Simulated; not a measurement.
Grey tin (α-Sn)

Calculation: PBE (plane waves, PAW).

Run with plane-wave cutoff 500 eV, 12×12×1 k mesh (along the axes of the cell as run), Fermi–Dirac smearing 0.1 eV, scalar-relativistic PAW data made under PBE.

Cell: relaxed at this level.

- surface energy of the (100) face = 0.87 J/m²
- work function of the (100) face = 4.52 eV

The slab of 8 atoms is relaxed and unreconstructed.

Spin–orbit coupling is not included.

Computed values are for the static lattice.
